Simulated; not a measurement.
# BH4N: molecular dynamics

Purpose: to follow the molecule's vibrations and see whether its bonds hold. The start is relaxed first. Runs: 150 steps of 0.25 fs at constant energy, with velocities drawn for 2000 K; 150 steps of 0.5 fs under a Nosé-Hoover thermostat at 400 K. SMILES of the start: BN.

All numbers below are computed with an electronic-structure code (RKS PBE-D4/cc-pVDZ).

### 1 The system as given

Bond lengths: B1–N2 1.550 Å, N2–H3 1.060 Å, N2–H4 1.060 Å, B1–H5 1.190 Å, B1–H6 1.190 Å. Angles: B1–N2–H3 120.0°, B1–N2–H4 120.0°, H3–N2–H4 120.0°, N2–B1–H5 120.0°, N2–B1–H6 120.0°, H5–B1–H6 120.0°.

Structure file:

```xyz
6

B     0.0000    0.0000    0.0000
N     0.0000    0.0000    1.5500
H    -0.8770   -0.2713    2.0800
H     0.8770    0.2713    2.0800
H     1.0305    0.0000   -0.5950
H    -1.0305    0.0000   -0.5950
```

### 2 Preparing the start

Input file input.yaml:

```yaml
crystal:
  periodic: [false, false, false]
  atoms:
    - { symbol: B, position_ang: [0.0, 0.0, 0.0] }
    - { symbol: "N", position_ang: [0.0, 0.0, 1.55] }
    - { symbol: H, position_ang: [-0.877, -0.2713, 2.08] }
    - { symbol: H, position_ang: [0.877, 0.2713, 2.08] }
    - { symbol: H, position_ang: [1.0305, 0.0, -0.595] }
    - { symbol: H, position_ang: [-1.0305, 0.0, -0.595] }
basis:
  gaussian: { orbitals: cc-pVDZ }
hamiltonian:
  xc: pbe
  dispersion: d4
relax:
  f_tol: 0.02
  max_steps: 40
```

Command:

```
> dft run input.yaml --threads 1 --pin off --max-ram 2048MiB --backend cpu --events-out ev --progress --plain --runs-dir out
```

Output, shortened:

```text
Warning: RAYON_NUM_THREADS=1 ignored (pool sized by the plan → 1); use --threads N
[...]
Functional definition: PBE
[...]
584 factors; their error is unknown
[...]
mean field -2228.48047622 eV, -81.8951469829 hartree, gradient 1.7e-5 eV, S^2 0.000000; 0 other end points of the search recorded, 0 dependent functions left out
[...]
reference -2228.48050643 eV, -81.8951480928 hartree; 8, 8 occupied and 40, 40 virtual orbitals, 584 factors
relax step   1: F+E_penalty+E_count = -2228.52607038 eV  Δ(F+E_penalty+E_count) = +0.000e0 eV  max|allowed force component| = 4.322e0 eV/Å  Δτ_max = 0.0000 Å  (24 SCF iters, accepted)
[...]
relax step   5: F+E_penalty+E_count = -2229.10999610 eV  Δ(F+E_penalty+E_count) = +3.416e-4 eV  max|allowed force component| = 1.037e-1 eV/Å  Δτ_max = 0.0151 Å  (25 SCF iters, rejected (line search))
[...]
relax step   6: F+E_penalty+E_count = -2229.11072398 eV  Δ(F+E_penalty+E_count) = -3.862e-4 eV  max|allowed force component| = 9.624e-4 eV/Å  Δτ_max = 0.0051 Å  (27 SCF iters, accepted)
584 factors; their error is unknown
[...]
mean field -2229.06469463 eV, -81.9166166133 hartree, gradient 9.7e-6 eV, S^2 0.000000; 1 other end points of the search recorded, 0 dependent functions left out
[...]
reference -2229.06472450 eV, -81.9166177109 hartree; 8, 8 occupied and 40, 40 virtual orbitals, 584 factors
Total energy: -2229.11075385 eV, -81.9183092584 hartree
Atom 0 at     0.000000    -0.000000     0.063579 Å, force     0.000000    -0.000000     0.000962 eV/Å
Atom 1 at     0.000000    -0.000000     1.458294 Å, force    -0.000000    -0.000000    -0.000276 eV/Å
Atom 2 at    -0.844778    -0.109733     2.020701 Å, force     0.000786    -0.000350    -0.000206 eV/Å
Atom 3 at     0.844778     0.109733     2.020701 Å, force    -0.000786     0.000350    -0.000206 eV/Å
Atom 4 at     1.056573     0.137589    -0.521637 Å, force     0.000225    -0.000332    -0.000138 eV/Å
Atom 5 at    -1.056573    -0.137589    -0.521637 Å, force    -0.000225     0.000332    -0.000138 eV/Å
Dipole moment:    -0.000000    -0.000000     0.479148 e Å
```

Wall time 2.7 s (1 thread of Intel Xeon 6975P-C (Granite Rapids), shared host); peak memory 0.11 GiB.

Step by step:

```tsv
step	energy from step 1 (eV)	largest force component (eV/Å)
1	0.0000	4.3222
2	-0.4827	1.8212
3	-0.5572	0.7986
4	-0.5843	0.0902
5x	-0.5839	0.1037
6	-0.5847	0.0010
```

Step 1 is the start. 1 step was tried and not accepted (5; marked x where the table lists them).

After: Bond lengths: B1–N2 1.395 Å, N2–H3 1.021 Å, N2–H4 1.021 Å, B1–H5 1.216 Å, B1–H6 1.216 Å. Angles: B1–N2–H3 123.4°, B1–N2–H4 123.4°, H3–N2–H4 113.1°, N2–B1–H5 118.8°, N2–B1–H6 118.8°, H5–B1–H6 122.4°.

### 3 Run 1

150 steps of 0.25 fs at constant energy, with velocities drawn for 2000 K, from the relaxed start. H is given a mass of 2.014 u.

Input file input.yaml:

```yaml
crystal:
  periodic: [false, false, false]
  atoms:
    - { symbol: B, position_ang: [0.0, 0.0, 0.063579] }
    - { symbol: "N", position_ang: [0.0, 0.0, 1.458294] }
    - { symbol: H, position_ang: [-0.844778, -0.109733, 2.020701] }
    - { symbol: H, position_ang: [0.844778, 0.109733, 2.020701] }
    - { symbol: H, position_ang: [1.056573, 0.137589, -0.521637] }
    - { symbol: H, position_ang: [-1.056573, -0.137589, -0.521637] }
basis:
  gaussian: { orbitals: cc-pVDZ }
hamiltonian:
  xc: pbe
  dispersion: d4
md:
  timestep: 0.25
  n_steps: 150
  ensemble: nve
  temperature: 2000.0
  initial_velocities: maxwell_boltzmann
  seed: 624287
  masses: [{ species: H, mass: 2.014 }]
```

Command:

```
> dft run input.yaml --threads 1 --pin off --max-ram 2048MiB --backend cpu --events-out ev --progress --plain --runs-dir out
```

Output, shortened:

```text
Warning: RAYON_NUM_THREADS=1 ignored (pool sized by the plan → 1); use --threads N
[...]
Functional definition: PBE
[...]
584 factors; their error is unknown
[...]
mean field -2229.06469464 eV, -81.9166166138 hartree, gradient 7.8e-5 eV, S^2 0.000000; 0 other end points of the search recorded, 0 dependent functions left out
[...]
reference -2229.06472451 eV, -81.9166177115 hartree; 8, 8 occupied and 40, 40 virtual orbitals, 584 factors
md step     0: t =     0.00 fs  T =  2000.0 K  F+E_penalty+E_count = -2229.11072400 eV  E_kin = 1.034080 eV  conserved = -2228.07664400 eV  (23 SCF iters)
[...]
md step    19: t =     4.75 fs  T =  1016.8 K  F+E_penalty+E_count = -2228.60187830 eV  E_kin = 0.525727 eV  conserved = -2228.07615174 eV  (27 SCF iters)
[...]
md step    38: t =     9.50 fs  T =   424.9 K  F+E_penalty+E_count = -2228.29579817 eV  E_kin = 0.219680 eV  conserved = -2228.07611832 eV  (28 SCF iters)
[...]
md step    57: t =    14.25 fs  T =   645.7 K  F+E_penalty+E_count = -2228.41004649 eV  E_kin = 0.333869 eV  conserved = -2228.07617722 eV  (28 SCF iters)
[...]
md step    74: t =    18.50 fs  T =  1298.5 K  F+E_penalty+E_count = -2228.74783155 eV  E_kin = 0.671401 eV  conserved = -2228.07643082 eV  (27 SCF iters)
md step    75: t =    18.75 fs  T =  1310.6 K  F+E_penalty+E_count = -2228.75403873 eV  E_kin = 0.677614 eV  conserved = -2228.07642517 eV  (27 SCF iters)
```

### 4 The output, continued: dynamics from the start

The log, continued, shortened:

```text
md step    76: t =    19.00 fs  T =  1317.6 K  F+E_penalty+E_count = -2228.75764467 eV  E_kin = 0.681232 eV  conserved = -2228.07641244 eV  (27 SCF iters)
[...]
md step    94: t =    23.50 fs  T =  1359.7 K  F+E_penalty+E_count = -2228.77934300 eV  E_kin = 0.702999 eV  conserved = -2228.07634368 eV  (27 SCF iters)
[...]
md step   112: t =    28.00 fs  T =   859.9 K  F+E_penalty+E_count = -2228.52073017 eV  E_kin = 0.444586 eV  conserved = -2228.07614408 eV  (27 SCF iters)
[...]
md step   130: t =    32.50 fs  T =   799.6 K  F+E_penalty+E_count = -2228.48964397 eV  E_kin = 0.413448 eV  conserved = -2228.07619554 eV  (27 SCF iters)
[...]
md step   148: t =    37.00 fs  T =  1133.9 K  F+E_penalty+E_count = -2228.66263160 eV  E_kin = 0.586271 eV  conserved = -2228.07636061 eV  (27 SCF iters)
[...]
md step   149: t =    37.25 fs  T =  1122.2 K  F+E_penalty+E_count = -2228.65658400 eV  E_kin = 0.580247 eV  conserved = -2228.07633715 eV  (27 SCF iters)
[...]
md step   150: t =    37.50 fs  T =  1108.6 K  F+E_penalty+E_count = -2228.64947873 eV  E_kin = 0.573169 eV  conserved = -2228.07630969 eV  (23 SCF iters)
Total energy: -2228.64950873 eV, -81.9013588130 hartree
Atom 0 at     0.013295    -0.066655     0.032176 Å, force    -2.107188     0.719213     2.157931 eV/Å
Atom 1 at    -0.013421     0.014816     1.470922 Å, force     1.115250    -0.385476    -0.915628 eV/Å
Atom 2 at    -0.755971     0.091124     2.145646 Å, force    -1.147225    -0.503634    -0.109173 eV/Å
Atom 3 at     0.846053    -0.019118     2.038082 Å, force     0.129144     0.432211    -0.561596 eV/Å
Atom 4 at     0.934405     0.392415    -0.468373 Å, force     1.993693    -0.100785    -0.924776 eV/Å
Atom 5 at    -1.002503    -0.209695    -0.636501 Å, force     0.016325    -0.161529     0.353241 eV/Å
Dipole moment:     0.036099    -0.013946     0.460233 e Å
```

Run time: 54 s. Hardware: 1 thread of Intel Xeon 6975P-C (Granite Rapids), shared host; peak memory 0.1 GiB.

### 5 What the atoms did

The trajectory, every 11 steps (energies from step 0):

```tsv
time (fs)	T (K)	potential energy change (meV/atom)	total energy change (meV/atom)
0.0	2000	0.0	0.00
2.8	1446	47.8	0.07
5.5	931	92.2	0.06
8.2	578	122.6	0.07
11.0	367	140.8	0.09
13.8	578	122.6	0.08
16.5	1036	83.1	0.06
19.2	1320	58.6	0.04
22.0	1280	62.1	0.08
24.8	1370	54.3	0.03
27.5	952	90.4	0.07
30.2	651	116.4	0.09
33.0	862	98.1	0.07
35.8	1141	74.1	0.04
37.5	1109	76.9	0.06
```

time (fs), T (K) and a bar:
```
      0.0       2000 ##############################
      1.8       1737 #########################
      3.2       1307 #################
      5.0        986 ###########
      6.5        822 ########
      8.2        578 ####
      9.8        404 
     11.5        380 
     13.0        492 ##
     14.8        722 ######
     16.2        990 ###########
     18.0       1259 ################
     19.5       1318 #################
     21.2       1271 #################
     22.8       1316 #################
     24.5       1379 ##################
     26.0       1237 ################
     27.8        905 ##########
     29.2        695 ######
     31.0        667 #####
     32.5        800 ########
     34.2       1021 ############
     35.8       1141 ##############
     37.5       1109 #############
```

### 6 Snapshots as a file

Extended XYZ, with forces in eV/Å:

```xyz
6
time_fs=4.8 T=1017 dE=0.5088
B     0.036    0.061    0.053   -3.035   -1.171    0.745
N    -0.008   -0.029    1.417    0.133    0.576    3.071
H    -0.800   -0.166    2.072   -0.203    0.173   -1.107
H     0.738    0.244    2.057    0.830   -0.256   -0.246
H     1.026   -0.048   -0.462    2.202    0.493   -1.477
H    -1.098   -0.151   -0.325    0.074    0.184   -0.986
6
time_fs=9.5 T=425 dE=0.8149
B     0.025    0.097    0.053    0.266   -2.216   -0.688
N    -0.011   -0.049    1.417    2.165    1.493    2.616
H    -0.790   -0.208    2.029   -1.344    0.058   -0.105
H     0.707    0.346    2.065    0.248   -0.802   -0.659
H     1.161   -0.172   -0.522   -1.404    1.248    0.303
H    -1.133   -0.146   -0.230    0.069    0.218   -1.468
6
time_fs=14.0 T=611 dE=0.7188
B     0.014    0.092    0.044    0.705   -2.288    0.398
N     0.009   -0.049    1.453   -0.778    0.469   -0.405
H    -0.880   -0.234    1.959    0.606    0.551   -0.295
H     0.716    0.375    2.025    0.870   -0.223    0.765
H     1.183   -0.174   -0.564   -1.857    1.262    0.608
H    -1.156   -0.119   -0.279    0.453    0.228   -1.073
6
time_fs=18.8 T=1311 dE=0.3567
B     0.012    0.045    0.043   -1.046   -1.008    1.752
N     0.024   -0.040    1.487   -0.517    0.485   -1.996
H    -0.927   -0.209    1.867    0.955    0.595    0.567
H     0.793    0.369    2.040   -0.565   -0.655    0.178
H     1.036   -0.051   -0.557    0.500    0.565   -0.421
H    -1.133   -0.069   -0.436    0.673    0.017   -0.080
6
time_fs=23.5 T=1360 dE=0.3314
B    -0.007   -0.023    0.073   -0.607    0.520    0.454
N     0.032   -0.025    1.491    0.630    0.213   -1.904
H    -0.897   -0.125    1.839   -0.673    0.123    1.464
H     0.824    0.301    2.078   -0.802   -0.530   -0.308
H     0.934    0.140   -0.591    1.417    0.122   -0.468
H    -1.046   -0.020   -0.605    0.035   -0.448    0.763
6
time_fs=28.0 T=860 dE=0.5900
B    -0.034   -0.078    0.107    2.085    2.147   -3.213
N     0.042   -0.007    1.470   -2.909   -0.474    0.570
H    -0.896   -0.029    1.936    0.984   -0.134    0.115
H     0.793    0.188    2.096    0.938    0.140    0.310
H     0.958    0.324   -0.655   -0.456   -0.980    1.258
H    -0.959   -0.015   -0.694   -0.641   -0.699    0.960
6
time_fs=32.8 T=830 dE=0.6052
B    -0.026   -0.095    0.088    1.951    2.440   -2.087
N     0.018    0.005    1.458   -0.325   -0.159    2.188
H    -0.821    0.055    2.057   -0.075   -0.484   -0.410
H     0.822    0.076    2.119   -0.228    0.129   -1.192
H     0.952    0.422   -0.608   -0.314   -1.321    1.010
H    -0.933   -0.081   -0.694   -1.010   -0.605    0.490
6
time_fs=37.5 T=1109 dE=0.4612
B     0.013   -0.067    0.032   -2.107    0.719    2.158
N    -0.013    0.015    1.471    1.115   -0.386   -0.916
H    -0.756    0.091    2.146   -1.147   -0.504   -0.109
H     0.846   -0.019    2.038    0.129    0.432   -0.562
H     0.934    0.392   -0.468    1.994   -0.101   -0.925
H    -1.002   -0.210   -0.636    0.016   -0.162    0.353
```

On run 1: The temperature starts at 2000 K and averages 1072 K in the second half, where it ranges from 651 to 1381 K; a mean near half the start is what vibrations about a minimum give, since they share energy equally between motion and strain. The total energy strays from its start by at most 0.10 meV/atom, 0.1 % of the mean kinetic energy, so a step of 0.25 fs is short enough over this time. The bonding pattern survives the run.

[end of part 1 of 2]
